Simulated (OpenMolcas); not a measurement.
# One shape, several levels: CH2N (SMILES C=[N])

Wanted: a comparison of 6 runs (UHF/STO-3G, UHF/3-21G, UTPSS/3-21G, UB3LYP/6-31G*, ROMP2/cc-pVDZ, ROCCSD(T)/6-31G*) of CH2N. 

The calculation is run with OpenMolcas 26.06.

3 further runs of the same task are left out: 3 set aside as unsound or not needed.

**1. Starting point**

CH2N has 4 atoms, charge 0, and is taken as a doublet. As SMILES, `C=[N]`. The shape is that of a GFN2-xTB optimisation.

Bond lengths: C1–N2 1.214 Å, C1–H3 1.097 Å, C1–H4 1.097 Å. Angles: N2–C1–H3 123.9°, N2–C1–H4 123.9°, H3–C1–H4 112.2°.

**2. Energy and gradient at UHF/STO-3G (run 1)**

test.input

```
&GATEWAY
BasLib
$CurrDir
BasisSet
C.STO-3G....
C1 0.002710 0.001910 -0.000060 angstrom
End of Basis
BasisSet
N.STO-3G....
N2 0.728320 0.589110 0.775720 angstrom
End of Basis
BasisSet
H.STO-3G....
H3 -0.865040 0.458820 -0.492030 angstrom
H4 0.134020 -1.049840 -0.283630 angstrom
End of Basis
&SEWARD
&SCF
UHF
Spin
2
Thresholds
1e-10 1e-07 1e-07 1e-05
PrOrbitals
0
&ALASKA
```

The basis set STO-3G is read from a file made from the Basis Set Exchange's data (not shown).

The run is started by

```
$ export MOLCAS_MEM=1860
$ pymolcas test.input > test.log
```

The program printed:

```text
--- Start Module: gateway ---
[...]
--- Stop Module: gateway /rc=_RC_ALL_IS_WELL_ ---
[...]
      Basis functions           12
[...]
--- Start Module: scf ---
[...]
       Convergence after  22 Iterations
[...]
::    Total SCF energy                                -92.2378184117
[...]
      Total spin, S                                     0.6189498676
[...]
      Total electronic charge=   15.000000
      Total            charge=   -0.000000
[...]
      Dipole Moment (debye):
      Origin of the operator (angstrom)=    0.3389    0.2740    0.3598
                   X= -1.1014E+00               Y= -8.9024E-01               Z= -1.1707E+00           Total=  1.8374E+00
      Quadrupole Moment (debye*angstrom):
[...]
--- Stop Module: scf /rc=_RC_ALL_IS_WELL_ ---
--- Start Module: alaska ---
[...]
 *              Molecular gradients               *
 **************************************************
  Irreducible representation: a
 ------------------------------------------------------------------------------------------
                              X                       Y                       Z
 ------------------------------------------------------------------------------------------
  C1                1.10499560135489E-01    8.93491098109220E-02    1.17038250585162E-01
  N2               -1.02578206748468E-01   -8.30150857366512E-02   -1.09351580743912E-01
  H3               -3.77402924977011E-03   -3.47518493011667E-03   -3.81416185830541E-03
  H4               -4.14732413725795E-03   -2.85883914415663E-03   -3.87250798295313E-03
 ------------------------------------------------------------------------------------------
--- Stop Module: alaska /rc=_RC_ALL_IS_WELL_ ---
[...]
```

Run time: 2.1 s. Hardware: 1 thread of Arm Neoverse V1, shared host; peak memory 0.37 GiB.

**3. Energy and gradient at UHF/3-21G (run 2)**

struct.xyz

```xyz
4

C      0.002710     0.001910    -0.000060
N      0.728320     0.589110     0.775720
H     -0.865040     0.458820    -0.492030
H      0.134020    -1.049840    -0.283630
```

job.input

```
* CH2N Hartree-Fock

&gateway
 baslib=$CurrDir
 coord=struct.xyz
 basis=3-21G
 group=NoSym

&seward

&scf
 uhf
 spin=2
 thresholds=1e-10 1e-07 1e-07 1e-05
 prorbitals=1 1

&alaska
```

The basis set 3-21G is read from a file made from the Basis Set Exchange's data (not shown).

The run is started by

```
$ export MOLCAS_MEM=1860
$ pymolcas job.input > job.log
```

The program printed:

```text
--- Start Module: gateway ---
[...]
--- Stop Module: gateway /rc=_RC_ALL_IS_WELL_ ---
[...]
      Basis functions           22
[...]
--- Start Module: scf ---
[...]
       Convergence after  19 Iterations
[...]
::    Total SCF energy                                -92.9014484962
[...]
      Total spin, S                                     0.5876113946
[...]
      Total electronic charge=   15.000000
      Total            charge=   -0.000000
[...]
      Dipole Moment (debye):
      Origin of the operator (angstrom)=    0.3389    0.2740    0.3598
                   X= -1.4606E+00               Y= -1.1805E+00               Z= -1.5513E+00           Total=  2.4359E+00
      Quadrupole Moment (debye*angstrom):
[...]
--- Stop Module: scf /rc=_RC_ALL_IS_WELL_ ---
--- Start Module: alaska ---
[...]
 *              Molecular gradients               *
 **************************************************
  Irreducible representation: a
 ------------------------------------------------------------------------------------------
                              X                       Y                       Z
 ------------------------------------------------------------------------------------------
  C1                5.57317411479952E-02    4.50121124907201E-02    5.84287989763466E-02
  N2               -4.41587289455168E-02   -3.57365599022827E-02   -4.68944770823168E-02
  H3               -8.37207086181002E-03   -7.60771129593496E-04   -6.31664127352249E-03
  H4               -3.20094134067336E-03   -8.51478145883577E-03   -5.21768062050409E-03
 ------------------------------------------------------------------------------------------
--- Stop Module: alaska /rc=_RC_ALL_IS_WELL_ ---
[...]
```

Run time: 2.2 s. Hardware: 1 thread of Arm Neoverse V1, shared host; peak memory 0.37 GiB.

**4. Energy and forces at UTPSS/3-21G (run 3)**

input.xyz

```xyz
4

C      0.002710     0.001910    -0.000060
N      0.728320     0.589110     0.775720
H     -0.865040     0.458820    -0.492030
H      0.134020    -1.049840    -0.283630
```

calc.inp

```
* CH2N Kohn-Sham DFT

&GATEWAY
  BasLib = $CurrDir
  Coord = input.xyz
  Basis = 3-21G
  Group = NoSym

&SEWARD
  GridInput
  Grid=UltraFine
  End of Grid

&SCF
  UHF
  Spin = 2
  KSDFT = 2
  1.0 MGGA_X_TPSS
  1.0 MGGA_C_TPSS
  Thresholds = 1e-10 1e-07 1e-07 1e-05
  PrOrbitals = 0

&ALASKA
```

The basis set 3-21G is read from a file made from the Basis Set Exchange's data (not shown).

The run is started by

```
$ export MOLCAS_MEM=1860
$ pymolcas calc.inp > calc.log
```

The program printed:

```text
--- Start Module: gateway ---
[...]
--- Stop Module: gateway /rc=_RC_ALL_IS_WELL_ ---
[...]
      Basis functions           22
[...]
--- Start Module: scf ---
[...]
       Convergence after  14 Iterations
[...]
::    Total KS-DFT energy                             -93.4708425437
[...]
      Total spin, S                                     0.5044335689
[...]
      Total electronic charge=   15.000000
      Total            charge=   -0.000000
[...]
      Dipole Moment (debye):
      Origin of the operator (angstrom)=    0.3389    0.2740    0.3598
                   X= -1.3731E+00               Y= -1.1098E+00               Z= -1.4577E+00           Total=  2.2896E+00
      Quadrupole Moment (debye*angstrom):
[...]
--- Stop Module: scf /rc=_RC_ALL_IS_WELL_ ---
[...]
--- Start Module: alaska ---
[...]
 *              Molecular gradients               *
 **************************************************
  Irreducible representation: a
 ------------------------------------------------------------------------------------------
                              X                       Y                       Z
 ------------------------------------------------------------------------------------------
  C1                5.14271664119645E-02    4.15736396631456E-02    5.43987552229854E-02
  N2               -7.45717836253119E-02   -6.03411179986724E-02   -7.94133817428024E-02
  H3                2.88133572833607E-02   -1.66747699019112E-02    1.60951675409358E-02
  H4               -5.66874007001281E-03    3.54422482374463E-02    8.91945897888713E-03
 ------------------------------------------------------------------------------------------
--- Stop Module: alaska /rc=_RC_ALL_IS_WELL_ ---
[...]
```

Wall time 11 s (1 thread of Arm Neoverse V1, shared host); peak memory 0.37 GiB.

Runs 4 to 5 aren't shown in full; the table further down has their settings and results.

**5. The energy at ROCCSD(T)/6-31G(d) (spherical functions) (run 6)**

run.inp

```
>>> EXPORT MOLCAS_PRINT=2

&GATEWAY
  BasLib = $CurrDir
  Coord
  4
  angstrom
  C        0.002710       0.001910      -0.000060
  N        0.728320       0.589110       0.775720
  H       -0.865040       0.458820      -0.492030
  H        0.134020      -1.049840      -0.283630
  Basis = 6-31Gs
  Group = NoSym

&SEWARD

&SCF
  UHF
  Spin = 2
  Thresholds = 1e-10 1e-07 1e-07 1e-05
  PrOrbitals = 1 1

&RASSCF
  FileOrb = $Project.UnaOrb
  Spin = 2
  Nactel = 1 0 0
  Inactive = 7
  Ras2 = 1
  OutOrbitals = Canonical
  OrbListing = Nothing

&MOTRA
  JobIph
  Frozen = 2

&CCSDT
  CCT
  Triples = 3
  Iterations = 80
  Accuracy = 1e-08
  Extrapolation = 5 4
```

The basis set 6-31G* is read from a file made from the Basis Set Exchange's data (not shown).

The run is started by

```
$ export MOLCAS_MEM=1860
$ pymolcas run.inp > run.log
```

The program printed:

```text
--- Start Module: gateway ---
[...]
--- Stop Module: gateway /rc=_RC_ALL_IS_WELL_ ---
[...]
      Basis functions           32
[...]
       Convergence after  20 Iterations
[...]
::    Total SCF energy                                -93.4282323768
[...]
      Total spin, S                                     0.5700890935
[...]
      Number of active orbitals                  1
[...]
      Spin quantum number                      0.5
[...]
      Active orbitals                            1
[...]
      Number of CSFs                             1
[...]
      Number of root(s) required                 1
[...]
      Convergence after  8 iterations
[...]
      printout of CI-coefficients larger than  0.05 for root  1
      energy=     -93.419317
      conf/sym  1     Coeff  Weight
             1  u   1.00000 1.00000
      Natural orbitals and occupation numbers for root  1
      sym 1:   1.000000
      ************************************************************************************************************************
      *                                                    Final results                                                     *
[...]
::    RASSCF root number  1 Total energy:    -93.41931740
[...]
      Total electronic charge=   15.000000
      Total            charge=   -0.000000
[...]
      Dipole Moment (debye):
      Origin of the operator (angstrom)=    0.3389    0.2740    0.3598
                   X= -1.5151E+00               Y= -1.2248E+00               Z= -1.6114E+00           Total=  2.5283E+00
      Quadrupole Moment (debye*angstrom):
[...]
--- Start Module: motra ---
[...]
--- Start Module: ccsdt ---
[...]
      Convergence after                    20  Iterations
      Total energy (diff) :     -93.69936348       0.00000000
[...]
 METHOD                       : CCSD+T(CCSD)+<T3(1)WT1>+<T3(1)UT2> = CCSD(T)
[...]
       CCSD     =       -93.6993634818528
[...]
```

Run time: 3.6 s. Hardware: 1 thread of Arm Neoverse V1, shared host; peak memory 0.37 GiB.

**6. The series**

```csv
run,level,integration grid,task,energy (Eh),dipole moment (D),HOMO energy (eV),LUMO energy (eV),wall time
1,UHF/STO-3G,–,gradient,-92.237818,1.84,-10.49,7.47,2.1 s
2,UHF/3-21G,–,gradient,-92.901448,2.44,-11.79,3.73,2.2 s
3,UTPSS/3-21G,UltraFine,gradient,-93.470843,2.29,-5.81,-3.06,11 s
4,UB3LYP/6-31G* (spherical functions),UltraFine,gradient,-93.977718,2.37,-7.12,-2.50,11 s
5,ROMP2/cc-pVDZ,–,energy,-93.699758,–,–,–,3.3 s
6,ROCCSD(T)/6-31G* (spherical functions),–,energy,-93.708161,–,–,–,3.6 s
```

**7. Results**

| quantity | value |
| --- | --- |
| run 6: total energy | -93.70816 Eh |
| run 6: (T) correction | -8.80 mEh |

What this shows: Over runs 1, 2, 3, 4 the dipole moment (its size) runs from 1.84 D (UHF/STO-3G) to 2.44 D (UHF/3-21G). Totals of different functionals can't be ranked against each other. In run 1 the basis is minimal, so the values are rough. Spin contamination of the reference: run 1 ⟨S²⟩ = 1.00, run 2 ⟨S²⟩ = 0.93. All runs together took 33 s, the longest 11 s.
